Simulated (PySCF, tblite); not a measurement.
# CH5B: deprotonation, part 4 of 4

tblite 0.8.0 and PySCF 2.14.0. Atoms count from 0. The steps go on from the part before.

## Step 25: Deprotonation: CCSD(T)/ma-def2-TZVP

This step combines the energies above: geometries from PBE0-D3(BJ)/ma-def2-SVP, zero-point and thermal terms from PBE0-D3(BJ)/ma-def2-SVP.

The job: settings as JSON, then the geometry in Å.

```
{"job": {"kind": "ac", "geom": {"xc": "PBE0", "basis": "ma-def2-SVP", "d3": "d3bj", "grid": 1}, "hess": 1, "level": {"xc": "CCSD(T)", "basis": "ma-def2-TZVP"}}, "charge": 0, "multiplicity": 1}
B      0.875429     0.099023     0.002737
C     -0.663660    -0.097801    -0.069609
H      1.609618    -0.827773     0.267030
H      1.371234     1.196110    -0.132871
H     -0.981726     0.061901     0.984094
H     -0.993622    -1.113790    -0.331547
H     -1.205629     0.651111    -0.665307
```

Output (the driver's rows laid out field by field):

```text
deprotonation site by site, CCSD(T)/ma-def2-TZVP // PBE0-D3(BJ)/ma-def2-SVP

row 1
  formula                 CH4B
  charge                  -1
  multiplicity            1
  smiles                  B[CH2-]
  kept                    yes
  pieces                  1
  point_group             C2v
  atom                    1
  element                 C
  electronic              1548.25
  enthalpy                1519.61
  free_energy             1492.59
  share_gas               1.0

row 2
  formula                 CH4B
  charge                  -1
  multiplicity            1
  kept                    yes
  pieces                  1
  point_group             C1
  atom                    0
  element                 B
  electronic              1769.33
  enthalpy                1741.7
  free_energy             1709.93
  share_gas               8.388e-39
```

Run time: 27 s. Hardware: 1 thread of INTEL XEON PLATINUM 8581C at 2.30GHz, shared host; peak memory 0.69 GiB.

Energy needed to remove a proton (kJ/mol, gas phase, 298 K for the thermal columns):

| site | product | electronic | enthalpy | free energy |
| --- | --- | --- | --- | --- |
| C1 | B[CH2-] | 1548.2 | 1519.6 | 1492.6 |
| B0 | CH4B | 1769.3 | 1741.7 | 1709.9 |

## Step 26: Single point (CH5B): wavefunction

Geometry: PBE0-D3(BJ)/ma-def2-SVP.

The job: settings as JSON, then the geometry in Å.

```
{"job": {"kind": "sp", "xc": "MP2", "basis": "ma-def2-TZVP", "grid": 2}, "charge": 0, "multiplicity": 1}
B      0.875429     0.099023     0.002737
C     -0.663660    -0.097801    -0.069609
H      1.609618    -0.827773     0.267030
H      1.371234     1.196110    -0.132871
H     -0.981726     0.061901     0.984094
H     -0.993622    -1.113790    -0.331547
H     -1.205629     0.651111    -0.665307
```

With the program's defaults for keys left out, this is: wavefunction single point, frozen core, gas phase.

Standard output:

```text
final grid: 49280 points
cycle   1  E = -65.4408272540  dE = -6.143e-02  |g| = 2.381e-01  |ddm| = 1.481e+00
cycle   2  E = -65.4639258545  dE = -2.310e-02  |g| = 6.060e-02  |ddm| = 2.549e-01
cycle   3  E = -65.4658032228  dE = -1.877e-03  |g| = 1.051e-02  |ddm| = 8.829e-02
cycle   4  E = -65.4658646336  dE = -6.141e-05  |g| = 2.359e-03  |ddm| = 1.461e-02
cycle   5  E = -65.4658685828  dE = -3.949e-06  |g| = 6.002e-04  |ddm| = 4.212e-03
cycle   6  E = -65.4658688852  dE = -3.023e-07  |g| = 1.198e-04  |ddm| = 1.480e-03
cycle   7  E = -65.4658688972  dE = -1.205e-08  |g| = 1.872e-05  |ddm| = 3.143e-04
cycle   8  E = -65.4658688974  dE = -2.198e-10  |g| = 4.988e-06  |ddm| = 3.412e-05
converged SCF energy = -65.4658688974
E(HF, exact integrals) = -65.4658715694
E(MP2) = -65.7410999417
```

Wall time 1.1 s (1 thread of INTEL XEON PLATINUM 8581C at 2.30GHz, shared host).

## Step 27: Single point (CH₄B−, B[CH2-], multiplicity 1): wavefunction

Geometry: PBE0-D3(BJ)/ma-def2-SVP.

The job: settings as JSON, then the geometry in Å.

```
{"job": {"kind": "sp", "xc": "MP2", "basis": "ma-def2-TZVP", "grid": 2}, "charge": -1, "multiplicity": 1}
B      0.860853     0.093797    -0.029982
C     -0.560179    -0.128543    -0.300320
H      1.623618    -0.826283     0.297125
H      1.382256     1.214792    -0.112889
H     -1.046434    -1.115844    -0.233466
H     -1.257782     0.673686    -0.592715
```

With the program's defaults for keys left out, this is: wavefunction single point, frozen core, gas phase.

Standard output:

```text
final grid: 43904 points
cycle   1  E = -64.8122862817  dE = -8.021e-02  |g| = 3.333e-01  |ddm| = 1.475e+00
cycle   2  E = -64.8494645437  dE = -3.718e-02  |g| = 1.652e-01  |ddm| = 4.250e-01
cycle   3  E = -64.8571566984  dE = -7.692e-03  |g| = 3.721e-02  |ddm| = 1.211e-01
cycle   4  E = -64.8579411798  dE = -7.845e-04  |g| = 1.048e-02  |ddm| = 5.451e-02
cycle   5  E = -64.8580043963  dE = -6.322e-05  |g| = 3.594e-03  |ddm| = 1.176e-02
cycle   6  E = -64.8580243030  dE = -1.991e-05  |g| = 1.315e-03  |ddm| = 1.018e-02
cycle   7  E = -64.8580265279  dE = -2.225e-06  |g| = 1.847e-04  |ddm| = 4.310e-03
cycle   8  E = -64.8580265623  dE = -3.443e-08  |g| = 4.191e-05  |ddm| = 6.442e-04
cycle   9  E = -64.8580265643  dE = -1.974e-09  |g| = 1.085e-05  |ddm| = 1.880e-04
converged SCF energy = -64.8580265643
E(HF, exact integrals) = -64.8580384102
E(MP2) = -65.1542013716
```

Wall time 0.95 s (1 thread of INTEL XEON PLATINUM 8581C at 2.30GHz, shared host).

## Step 28: Single point (CH4B−, multiplicity 1): wavefunction

Geometry: PBE0-D3(BJ)/ma-def2-SVP.

The job: settings as JSON, then the geometry in Å.

```
{"job": {"kind": "sp", "xc": "MP2", "basis": "ma-def2-TZVP", "grid": 2}, "charge": -1, "multiplicity": 1}
B      0.927409     0.449405    -0.115292
C     -0.523118    -0.230418    -0.077369
H      0.758302     1.615003     0.315670
H     -1.092970    -0.039255     0.862538
H     -0.581633    -1.304754    -0.307184
H     -1.081260     0.302701    -0.884067
```

Method: wavefunction single point, frozen core, gas phase.

Standard output:

```text
final grid: 43904 points
cycle   1  E = -64.7351973850  dE = -3.523e-02  |g| = 2.755e-01  |ddm| = 1.707e+00
cycle   2  E = -64.7713341423  dE = -3.614e-02  |g| = 1.137e-01  |ddm| = 1.143e+00
cycle   3  E = -64.7766577910  dE = -5.324e-03  |g| = 3.539e-02  |ddm| = 2.644e-01
cycle   4  E = -64.7779680705  dE = -1.310e-03  |g| = 1.123e-02  |ddm| = 2.420e-01
cycle   5  E = -64.7781925210  dE = -2.245e-04  |g| = 5.667e-03  |ddm| = 1.497e-01
cycle   6  E = -64.7782560536  dE = -6.353e-05  |g| = 2.027e-03  |ddm| = 1.130e-01
cycle   7  E = -64.7782707696  dE = -1.472e-05  |g| = 6.171e-04  |ddm| = 9.570e-02
cycle   8  E = -64.7782725970  dE = -1.827e-06  |g| = 2.019e-04  |ddm| = 4.297e-02
cycle   9  E = -64.7782728181  dE = -2.211e-07  |g| = 7.791e-05  |ddm| = 1.445e-02
cycle  10  E = -64.7782728460  dE = -2.793e-08  |g| = 2.784e-05  |ddm| = 4.905e-03
cycle  11  E = -64.7782728485  dE = -2.554e-09  |g| = 1.197e-05  |ddm| = 9.244e-04
converged SCF energy = -64.7782728485
E(HF, exact integrals) = -64.7782472308
E(MP2) = -65.0647162784
```

Run time: 1.1 s. Hardware: 1 thread of INTEL XEON PLATINUM 8581C at 2.30GHz, shared host.

## Step 29: Deprotonation: MP2/ma-def2-TZVP

This step combines the energies above: geometries from PBE0-D3(BJ)/ma-def2-SVP, zero-point and thermal terms from PBE0-D3(BJ)/ma-def2-SVP.

The job: settings as JSON, then the geometry in Å.

```
{"job": {"kind": "ac", "geom": {"xc": "PBE0", "basis": "ma-def2-SVP", "d3": "d3bj", "grid": 1}, "hess": 1, "level": {"xc": "MP2", "basis": "ma-def2-TZVP"}}, "charge": 0, "multiplicity": 1}
B      0.875429     0.099023     0.002737
C     -0.663660    -0.097801    -0.069609
H      1.609618    -0.827773     0.267030
H      1.371234     1.196110    -0.132871
H     -0.981726     0.061901     0.984094
H     -0.993622    -1.113790    -0.331547
H     -1.205629     0.651111    -0.665307
```

Output (the driver's rows laid out field by field):

```text
deprotonation site by site, MP2/ma-def2-TZVP // PBE0-D3(BJ)/ma-def2-SVP

row 1
  formula                 CH4B
  charge                  -1
  multiplicity            1
  smiles                  B[CH2-]
  kept                    yes
  pieces                  1
  point_group             C2v
  atom                    1
  element                 C
  electronic              1540.9
  enthalpy                1512.26
  free_energy             1485.24
  share_gas               1.0

row 2
  formula                 CH4B
  charge                  -1
  multiplicity            1
  kept                    yes
  pieces                  1
  point_group             C1
  atom                    0
  element                 B
  electronic              1775.85
  enthalpy                1748.21
  free_energy             1716.45
  share_gas               3.117e-41
```

Wall time 3.3 s (1 thread of INTEL XEON PLATINUM 8581C at 2.30GHz, shared host).

Energy needed to remove a proton (kJ/mol, gas phase, 298 K for the thermal columns):

| site | product | electronic | enthalpy | free energy |
| --- | --- | --- | --- | --- |
| C1 | B[CH2-] | 1540.9 | 1512.3 | 1485.2 |
| B0 | CH4B | 1775.8 | 1748.2 | 1716.5 |

## Step 30: Single point (CH5B): HF/ma-def2-TZVP

Geometry: PBE0-D3(BJ)/ma-def2-SVP.

The job: settings as JSON, then the geometry in Å.

```
{"job": {"kind": "sp", "xc": "HF", "basis": "ma-def2-TZVP", "grid": 2}, "charge": 0, "multiplicity": 1}
B      0.875429     0.099023     0.002737
C     -0.663660    -0.097801    -0.069609
H      1.609618    -0.827773     0.267030
H      1.371234     1.196110    -0.132871
H     -0.981726     0.061901     0.984094
H     -0.993622    -1.113790    -0.331547
H     -1.205629     0.651111    -0.665307
```

Standard output:

```text
final grid: 49280 points
cycle   1  E = -65.4408272540  dE = -6.143e-02  |g| = 2.381e-01  |ddm| = 1.481e+00
cycle   2  E = -65.4639258545  dE = -2.310e-02  |g| = 6.060e-02  |ddm| = 2.549e-01
cycle   3  E = -65.4658032228  dE = -1.877e-03  |g| = 1.051e-02  |ddm| = 8.829e-02
cycle   4  E = -65.4658646336  dE = -6.141e-05  |g| = 2.359e-03  |ddm| = 1.461e-02
cycle   5  E = -65.4658685828  dE = -3.949e-06  |g| = 6.002e-04  |ddm| = 4.212e-03
cycle   6  E = -65.4658688852  dE = -3.023e-07  |g| = 1.198e-04  |ddm| = 1.480e-03
cycle   7  E = -65.4658688972  dE = -1.205e-08  |g| = 1.872e-05  |ddm| = 3.143e-04
cycle   8  E = -65.4658688974  dE = -2.198e-10  |g| = 4.988e-06  |ddm| = 3.412e-05
converged SCF energy = -65.4658688974
```

Run time: 0.27 s. Hardware: 1 thread of INTEL XEON PLATINUM 8581C at 2.30GHz, shared host.

## Step 31: Single point (CH₄B−, B[CH2-], multiplicity 1): HF/ma-def2-TZVP

Geometry: PBE0-D3(BJ)/ma-def2-SVP.

The job: settings as JSON, then the geometry in Å.

```
{"job": {"kind": "sp", "xc": "HF", "basis": "ma-def2-TZVP", "grid": 2}, "charge": -1, "multiplicity": 1}
B      0.860853     0.093797    -0.029982
C     -0.560179    -0.128543    -0.300320
H      1.623618    -0.826283     0.297125
H      1.382256     1.214792    -0.112889
H     -1.046434    -1.115844    -0.233466
H     -1.257782     0.673686    -0.592715
```

Standard output:

```text
final grid: 43904 points
cycle   1  E = -64.8122862817  dE = -8.021e-02  |g| = 3.333e-01  |ddm| = 1.475e+00
cycle   2  E = -64.8494645437  dE = -3.718e-02  |g| = 1.652e-01  |ddm| = 4.250e-01
cycle   3  E = -64.8571566984  dE = -7.692e-03  |g| = 3.721e-02  |ddm| = 1.211e-01
cycle   4  E = -64.8579411798  dE = -7.845e-04  |g| = 1.048e-02  |ddm| = 5.451e-02
cycle   5  E = -64.8580043963  dE = -6.322e-05  |g| = 3.594e-03  |ddm| = 1.176e-02
cycle   6  E = -64.8580243030  dE = -1.991e-05  |g| = 1.315e-03  |ddm| = 1.018e-02
cycle   7  E = -64.8580265279  dE = -2.225e-06  |g| = 1.847e-04  |ddm| = 4.310e-03
cycle   8  E = -64.8580265623  dE = -3.443e-08  |g| = 4.191e-05  |ddm| = 6.442e-04
cycle   9  E = -64.8580265643  dE = -1.974e-09  |g| = 1.085e-05  |ddm| = 1.880e-04
converged SCF energy = -64.8580265643
```

It took 0.23 s on 1 thread of INTEL XEON PLATINUM 8581C at 2.30GHz, shared host.

## Step 32: Single point (CH₄B−, multiplicity 1): HF/ma-def2-TZVP

Geometry: PBE0-D3(BJ)/ma-def2-SVP.

The job: settings as JSON, then the geometry in Å.

```
{"job": {"kind": "sp", "xc": "HF", "basis": "ma-def2-TZVP", "grid": 2}, "charge": -1, "multiplicity": 1}
B      0.927409     0.449405    -0.115292
C     -0.523118    -0.230418    -0.077369
H      0.758302     1.615003     0.315670
H     -1.092970    -0.039255     0.862538
H     -0.581633    -1.304754    -0.307184
H     -1.081260     0.302701    -0.884067
```

Standard output:

```text
final grid: 43904 points
cycle   1  E = -64.7351973850  dE = -3.523e-02  |g| = 2.755e-01  |ddm| = 1.707e+00
cycle   2  E = -64.7713341423  dE = -3.614e-02  |g| = 1.137e-01  |ddm| = 1.143e+00
cycle   3  E = -64.7766577910  dE = -5.324e-03  |g| = 3.539e-02  |ddm| = 2.644e-01
cycle   4  E = -64.7779680705  dE = -1.310e-03  |g| = 1.123e-02  |ddm| = 2.420e-01
cycle   5  E = -64.7781925210  dE = -2.245e-04  |g| = 5.667e-03  |ddm| = 1.497e-01
cycle   6  E = -64.7782560536  dE = -6.353e-05  |g| = 2.027e-03  |ddm| = 1.130e-01
cycle   7  E = -64.7782707696  dE = -1.472e-05  |g| = 6.171e-04  |ddm| = 9.570e-02
cycle   8  E = -64.7782725970  dE = -1.827e-06  |g| = 2.019e-04  |ddm| = 4.297e-02
cycle   9  E = -64.7782728181  dE = -2.211e-07  |g| = 7.791e-05  |ddm| = 1.445e-02
cycle  10  E = -64.7782728460  dE = -2.793e-08  |g| = 2.784e-05  |ddm| = 4.905e-03
cycle  11  E = -64.7782728485  dE = -2.554e-09  |g| = 1.197e-05  |ddm| = 9.244e-04
converged SCF energy = -64.7782728485
```

Run time: 0.26 s. Hardware: 1 thread of INTEL XEON PLATINUM 8581C at 2.30GHz, shared host.

## Step 33: Deprotonation: HF/ma-def2-TZVP

This step combines the energies above: geometries from PBE0-D3(BJ)/ma-def2-SVP, zero-point and thermal terms from PBE0-D3(BJ)/ma-def2-SVP.

The job: settings as JSON, then the geometry in Å.

```
{"job": {"kind": "ac", "geom": {"xc": "PBE0", "basis": "ma-def2-SVP", "d3": "d3bj", "grid": 1}, "hess": 1, "level": {"xc": "HF", "basis": "ma-def2-TZVP"}}, "charge": 0, "multiplicity": 1}
B      0.875429     0.099023     0.002737
C     -0.663660    -0.097801    -0.069609
H      1.609618    -0.827773     0.267030
H      1.371234     1.196110    -0.132871
H     -0.981726     0.061901     0.984094
H     -0.993622    -1.113790    -0.331547
H     -1.205629     0.651111    -0.665307
```

Output (the driver's rows laid out field by field):

```text
deprotonation site by site, HF/ma-def2-TZVP // PBE0-D3(BJ)/ma-def2-SVP

row 1
  formula                 CH4B
  charge                  -1
  multiplicity            1
  smiles                  B[CH2-]
  kept                    yes
  pieces                  1
  point_group             C2v
  atom                    1
  element                 C
  electronic              1595.89
  enthalpy                1567.25
  free_energy             1540.22
  share_gas               1.0

row 2
  formula                 CH4B
  charge                  -1
  multiplicity            1
  kept                    yes
  pieces                  1
  point_group             C1
  atom                    0
  element                 B
  electronic              1805.28
  enthalpy                1777.65
  free_energy             1745.89
  share_gas               9.293e-37
```

It took 0.87 s on 1 thread of INTEL XEON PLATINUM 8581C at 2.30GHz, shared host.

Energy needed to remove a proton (kJ/mol, gas phase, 298 K for the thermal columns):

| site | product | electronic | enthalpy | free energy |
| --- | --- | --- | --- | --- |
| C1 | B[CH2-] | 1595.9 | 1567.2 | 1540.2 |
| B0 | CH4B | 1805.3 | 1777.7 | 1745.9 |

## Step 34: Summary of results

This closing draws on all 4 parts.

| quantity | value |
| --- | --- |
| strongest single infrared mode (GFN2-xTB) | 882 cm⁻¹, 252 km/mol |
| zero-point energy (GFN2-xTB) | 34.6 kcal/mol |
| point group | Cs |
| rotational constants (main isotopes) | 94.42, 21.54, 19.62 GHz |
| potential on the surface of density 0.002 e/bohr³, 1st and 99th percentile | -0.42 V and 1.53 V |
| ΔH of deprotonation, C1 (M06-2X/ma-def2-TZVP) | 1522.2 kJ/mol |
| ΔH of deprotonation, B0 (M06-2X/ma-def2-TZVP) | 1747.7 kJ/mol |
| ΔH of deprotonation, C1 (CCSD(T)/ma-def2-TZVP) | 1519.6 kJ/mol |
| ΔH of deprotonation, B0 (CCSD(T)/ma-def2-TZVP) | 1741.7 kJ/mol |
| ΔH of deprotonation, C1 (MP2/ma-def2-TZVP) | 1512.3 kJ/mol |
| ΔH of deprotonation, B0 (MP2/ma-def2-TZVP) | 1748.2 kJ/mol |
| ΔH of deprotonation, C1 (HF/ma-def2-TZVP) | 1567.2 kJ/mol |
| ΔH of deprotonation, B0 (HF/ma-def2-TZVP) | 1777.7 kJ/mol |

**Reading.** All 15 modes are real, so the xTB geometry is a minimum. The strongest single mode, at 882 cm⁻¹, moves mainly B0, H3 and H2. GFN2-xTB is a fitted tight-binding method: band positions and strengths are rough. Its intensities can rank the bands wrongly. Relaxing lowered the energy by 0.061 eV in 3 steps; the close pair that moved most is B0–H3, from 1.170 to 1.212 Å (PBE0/ma-def2-SVP). By nearest atom (M06-2X/ma-def2-TZVP), the HOMO sits on H2, H3 about 32 % each; B0 16 % and the LUMO on B0 43 %; H2, H3 about 20 % each. At M06-2X/ma-def2-TZVP the ΔH of deprotonation runs from 1522.2 kJ/mol (C1) to 1747.7 kJ/mol (B0). At CCSD(T)/ma-def2-TZVP the ΔH of deprotonation runs from 1519.6 kJ/mol (C1) to 1741.7 kJ/mol (B0). At MP2/ma-def2-TZVP the ΔH of deprotonation runs from 1512.3 kJ/mol (C1) to 1748.2 kJ/mol (B0). At HF/ma-def2-TZVP the ΔH of deprotonation runs from 1567.2 kJ/mol (C1) to 1777.7 kJ/mol (B0).

The anion's highest level is positive in at least one run, so there the basis alone may hold the extra electron.

Hardware used for the timed runs behind this: one thread of Intel Xeon Platinum 8581C. The machines were shared with other jobs.
